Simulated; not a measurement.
Input (MP2/def2-TZVP):

Input:
```yaml
crystal:
  periodic: [false, false, false]
  atoms:
    - {symbol: Li, position_ang: [-0.00000000, -0.00000000, -1.36098014]}
    - {symbol: Li, position_ang: [0.00000000, 0.00000000, 1.36098014]}
basis:
  gaussian:
    orbitals: def2-TZVP
magnetization: {spin_polarized: false}
correlation: {method: mp2, electrons: outside_noble_gas}
relax: {f_tol: 0.003, max_steps: 100}
```

End of the output:

```
these checks for a lower state are left out or cut short: cluster_reference
integrals: 0.00 GiB planned
328 factors; integrals over basis functions are off by at most 1.5e-4 eV
mean field: 0.04 GiB planned
mean field -404.65952947 eV, -14.8709634201 hartree, gradient 1.2e-6 eV, S^2 0.000000; 1 other end points of the search recorded, 0 dependent functions left out; unrestricted orbitals would lower it
2 core orbitals not correlated
reference -404.65952947 eV, -14.8709634201 hartree; 1, 1 occupied and 25, 25 virtual orbitals, 328 factors
densities: 0.04 GiB planned
second order -0.40114682 eV of doubles, -0.00000000 eV of singles
the calculation of the forces begins
Total energy: -405.06067630 eV, -14.8857052939 hartree
Atom 0 at    -0.000000     0.000000    -1.394329 Å, force     0.000000     0.000000    -0.002567 eV/Å
Atom 1 at     0.000000    -0.000000     1.394329 Å, force     0.000000    -0.000000     0.002567 eV/Å
Dipole moment:    -0.000000    -0.000000     0.000000 e Å
Checks for a lower state left out: cluster_reference
```
